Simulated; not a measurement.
## Equilibrium lattice constant a of Si (Ia-3, No. 206, 8 atoms in the primitive cell; a is the edge of the conventional body-centred cube, which holds two primitive cells; start mp-168; another form than the element's usual one) at several levels of theory

No measured value is used here.

```csv
level (code),value (Å)
LDA,6.567
PBE,6.658
PBE-D4,6.585
r²SCAN+rVV10,6.635
```

LDA, PBE, PBE-D4, r²SCAN+rVV10: the relaxation could not lower the start's symmetry, so the cell can be a saddle point above a distorted one. The program's density-functional and Hartree–Fock values are scalar-relativistic unless marked +SOC, with PAW data made under PBE.

A start named mp-… is a Materials Project structure, which need not be a measured phase.

The program is a quantum-chemistry and plane-wave code.
